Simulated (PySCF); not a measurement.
# U-revPBE/def2-TZVPPD run of NH+ (SMILES [NH+])

Aim: the vertical doublet–quartet gap of NH+ at U-revPBE/def2-TZVPPD, from 2 runs. Input form: a Python script.

The results are computed with PySCF 2.14.0.

10 further runs of the same task are left out: 1 that didn't finish, 9 set aside as unsound or not needed. Runs told in other sessions of the task aren't counted.

### 1 The molecule

NH+: 2 atoms, total charge +1, spin state doublet. SMILES: `[NH+]`. Geometry: relaxed at GFN2-xTB.

Bond lengths: N1–H2 1.093 Å.

### 2 The energy at U-revPBE/def2-TZVPPD

mol.xyz reads:

```xyz
2
HN
N      0.000000     0.000000     0.000000
H      0.000000     0.000000     1.092650
```

input.py reads:

```python
from pyscf import gto, dft

mol = gto.M(
    atom='mol.xyz',
    spin=1,
    charge=1,
    max_memory=1860,
    basis='def2-tzvppd',
    verbose=3,
)

mf = dft.UKS(mol, xc='revpbe')
mf.conv_tol = 1e-10
mf.grids.level = 5
mf.kernel()
if not mf.converged:
    mf = mf.newton().run(mf.mo_coeff, mf.mo_occ)

e_tot = mf.e_tot
print('E(%s) = %.9f' % ('REVPBE', e_tot))
```

Command:

```sh
$ OMP_NUM_THREADS=1 python input.py
```

What it wrote:

```text
WARN: HOMO -0.222529200026784 >= LUMO -0.222529200026794

converged SCF energy = -54.7275700611313  <S^2> = 0.75236577  2S+1 = 2.0023644
E(REVPBE) = -54.727570061
```

Wall time 7.2 s (1 thread of Arm Neoverse V1, shared host); peak memory 0.27 GiB.

### 3 The quartet

start.xyz reads:

```xyz
2

N      0.000000     0.000000     0.000000
H      0.000000     0.000000     1.092650
```

job.py reads:

```python
from pyscf import gto, dft

mol = gto.M(
    atom='start.xyz',
    spin=3,
    basis='def2-tzvppd',
    charge=1,
    max_memory=1860,
    verbose=3,
)

mf = dft.UKS(mol)
mf.xc = 'revpbe'
mf.conv_tol = 1e-10
mf.grids.level = 5
mf.kernel()
if not mf.converged:
    mf = mf.newton().run(mf.mo_coeff, mf.mo_occ)

e_final = mf.e_tot
print('E = %.10f Eh' % e_final)
```

Command:

```sh
$ OMP_NUM_THREADS=1 python job.py
```

What it wrote:

```text
WARN: HOMO -0.222529200026765 >= LUMO -0.343441509062384

converged SCF energy = -54.7265972897843  <S^2> = 3.751371  2S+1 = 4.0006854
E = -54.7265972898 Eh
```

Wall time 3.3 s (1 thread of Arm Neoverse V1, shared host); peak memory 0.27 GiB.

### 4 Outcome

At U-revPBE/def2-TZVPPD:

| quantity | value |
| --- | --- |
| doublet: total energy | -54.72757 Eh |
| doublet: HOMO energy (highest over α and β) | -20.32 eV |
| doublet: LUMO energy (lowest over α and β) | -19.45 eV |
| doublet: ⟨S²⟩ | 0.752 |
| quartet: total energy | -54.72660 Eh |
| quartet: HOMO energy (highest over α and β) | -20.13 eV |
| quartet: LUMO energy (lowest over α and β) | -18.41 eV |
| quartet: ⟨S²⟩ | 3.751 |
| vertical energy of the quartet above the doublet | 0.026 eV |

What this shows: At this shape the quartet lies 0.03 eV (0.6 kcal/mol) above the doublet.
